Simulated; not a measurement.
## Molecular dynamics of C4H6O2

input.yaml

```yaml
crystal:
  periodic: [false, false, false]
  atoms:
    - { symbol: C, position_ang: [0.133655, -0.844195, 1.06875] }
    - { symbol: C, position_ang: [-0.142262, 0.221949, 0.047635] }
    - { symbol: C, position_ang: [1.012695, 0.953978, -0.521353] }
    - { symbol: O, position_ang: [2.186063, 0.420239, -0.350298] }
    - { symbol: C, position_ang: [-1.315278, 0.165494, -0.857747] }
    - { symbol: O, position_ang: [-1.294918, 1.026664, 0.236375] }
    - { symbol: H, position_ang: [0.914849, -1.526303, 0.703604] }
    - { symbol: H, position_ang: [-0.777296, -1.41658, 1.28858] }
    - { symbol: H, position_ang: [0.494662, -0.389937, 2.003485] }
    - { symbol: H, position_ang: [2.090756, 1.413137, -0.961609] }
    - { symbol: H, position_ang: [-1.265915, 0.640281, -1.846012] }
    - { symbol: H, position_ang: [-1.960012, -0.720027, -0.777408] }
basis:
  gaussian: { orbitals: def2-SVP }
hamiltonian:
  xc: pbe0
  dispersion: d4
md:
  timestep: 0.5
  n_steps: 200
  ensemble: nve
  temperature: 300.0
  initial_velocities: maxwell_boltzmann
  seed: 5609
```

Launched with:

```bash
$ dft run input.yaml --threads 2 --pin off --max-ram 3072MiB --backend cpu --events-out ev --progress --plain --runs-dir out
```

It starts at the highest image of a converged band. Of that band: Neighbouring images differ by up to 1.7 eV, so the band resolves the path poorly. A vibrational analysis at the climbing image gives one clearly imaginary mode, 1985i cm⁻¹: a first-order saddle point.

Output, in part (step lines, the closing report, with atoms numbered from 0):

```
md step     0: t =     0.00 fs  T =   300.0 K  F+E_penalty+E_count = -8319.38414120 eV  E_kin = 0.387780 eV  conserved = -8318.99636121 eV  (28 SCF iters)
md step     1: t =     0.50 fs  T =   296.7 K  F+E_penalty+E_count = -8319.37978020 eV  E_kin = 0.383463 eV  conserved = -8318.99631716 eV  (33 SCF iters)
md step     2: t =     1.00 fs  T =   287.0 K  F+E_penalty+E_count = -8319.36722976 eV  E_kin = 0.371024 eV  conserved = -8318.99620565 eV  (33 SCF iters)
md step     3: t =     1.50 fs  T =   272.5 K  F+E_penalty+E_count = -8319.34823611 eV  E_kin = 0.352180 eV  conserved = -8318.99605647 eV  (33 SCF iters)
md step     4: t =     2.00 fs  T =   254.7 K  F+E_penalty+E_count = -8319.32515240 eV  E_kin = 0.329250 eV  conserved = -8318.99590264 eV  (34 SCF iters)
md step     5: t =     2.50 fs  T =   235.7 K  F+E_penalty+E_count = -8319.30041093 eV  E_kin = 0.304637 eV  conserved = -8318.99577388 eV  (34 SCF iters)
md step     6: t =     3.00 fs  T =   216.9 K  F+E_penalty+E_count = -8319.27606022 eV  E_kin = 0.280372 eV  conserved = -8318.99568837 eV  (34 SCF iters)
md step     7: t =     3.50 fs  T =   199.5 K  F+E_penalty+E_count = -8319.25346803 eV  E_kin = 0.257817 eV  conserved = -8318.99565148 eV  (34 SCF iters)
[... lines left out ...]
Total energy: -8321.44504198 eV, -305.8074648149 hartree
Atom 0 at    -0.046065    -0.846023     1.195042 Å, force    -1.260311    -0.546766    -0.686284 eV/Å
Atom 1 at    -0.048950     0.256024     0.122196 Å, force    -0.653986     0.140263    -0.818875 eV/Å
Atom 2 at     1.171398     1.067339    -0.448707 Å, force    -2.155358    -2.956071     4.523710 eV/Å
Atom 3 at     2.158048     0.397843    -0.583916 Å, force     0.732849     1.417866    -1.235046 eV/Å
Atom 4 at    -1.164160     0.149471    -0.901088 Å, force     1.961966    -0.310212     0.573461 eV/Å
Atom 5 at    -1.325487     0.919463     0.230607 Å, force     0.500218     0.861284     0.031232 eV/Å
Atom 6 at     0.459483    -1.819989     1.024583 Å, force     0.244869     0.654866    -0.309530 eV/Å
Atom 7 at    -1.133399    -1.027083     1.064076 Å, force     0.263425    -0.812072     0.648154 eV/Å
Atom 8 at     0.013466    -0.608859     2.276218 Å, force     0.578966     0.674872    -0.486235 eV/Å
Atom 9 at     0.922586     2.111151    -0.153043 Å, force     1.057968     0.977571    -1.452057 eV/Å
Atom 10 at    -0.931959     0.724212    -1.801024 Å, force    -0.578954    -0.218954    -0.513122 eV/Å
Atom 11 at    -1.565394    -0.866002    -0.943129 Å, force    -0.691653     0.117353    -0.275408 eV/Å
Dipole moment:    -0.224057    -0.070436    -0.063981 e Å
```

The steps, from the saved trajectory:

```
time (fs)  T (K)  potential energy less start (eV)  conserved less start (meV/atom)
      0.0    300                             0.000                             0.00
      3.0    217                             0.108                             0.06
      6.0    135                             0.213                             0.06
      9.0    141                             0.206                             0.08
     12.0    327                            -0.034                             0.16
     15.0   1233                            -1.204                             0.19
     18.0   2589                            -2.969                            -0.84
     21.0   1685                            -1.792                            -0.10
     24.0    637                            -0.434                             0.16
     27.0    676                            -0.484                             0.09
     30.0   1537                            -1.604                            -0.43
     33.0   2032                            -2.243                            -0.32
     36.0   1747                            -1.870                            -0.02
     39.0   1041                            -0.958                            -0.08
     42.0   1212                            -1.175                             0.32
     45.0   2549                            -2.919                            -0.98
     48.0   2154                            -2.404                            -0.69
     51.0    721                            -0.542                             0.23
     54.0    599                            -0.385                             0.18
     57.0   1721                            -1.839                            -0.22
     60.0   2034                            -2.241                            -0.05
     63.0   1727                            -1.850                            -0.47
     66.0    769                            -0.604                             0.11
     69.0   1025                            -0.934                             0.21
     72.0   2369                            -2.685                            -0.89
     75.0   2118                            -2.357                            -0.63
     78.0    918                            -0.797                             0.17
     81.0    787                            -0.628                             0.08
     84.0   1633                            -1.724                            -0.11
     87.0   2215                            -2.479                            -0.25
     90.0   1754                            -1.882                            -0.25
     93.0   1118                            -1.057                             0.06
     96.0   1485                            -1.532                            -0.09
     99.0   2021                            -2.230                            -0.45
```

All steps were run. The conserved energy stayed within 1.3 meV per atom of its start (net change -0.31 meV per atom), so the integration is sound. The system heated up, since it started high on the potential surface and ran downhill. A run of 0.1 ps of so small a system gives no equilibrium averages. The orbitals stay closed-shell, which can raise the energy where a bond breaks towards radicals; this wasn't checked here.

The step under study would form O4–H10 and break C3–H10. These pairs go: O4–H10 1.17 → 2.16 Å, C3–H10 1.25 → 1.11 Å. In the last frame they stand as before the step (other bonds may differ from the relaxed reactants and products). These pairs come and go: their bonding changes 11 times, last at 84 of 100 fs, so the outcome isn't settled. It ends as one piece, C4H6O2. Pairs count as bonded within 1.25 times the sum of covalent radii (0.12 Å more for H–H).

Last frame:

```xyz
12
Properties=species:S:1:pos:R:3
C -0.046 -0.846 1.195
C -0.049 0.256 0.122
C 1.171 1.067 -0.449
O 2.158 0.398 -0.584
C -1.164 0.149 -0.901
O -1.325 0.919 0.231
H 0.460 -1.820 1.025
H -1.133 -1.027 1.064
H 0.013 -0.609 2.276
H 0.923 2.111 -0.153
H -0.932 0.724 -1.801
H -1.565 -0.866 -0.943
```

Run time: 9 min on 2 threads of Arm Neoverse V2, with other jobs on the host, peak memory 0.26 GiB.
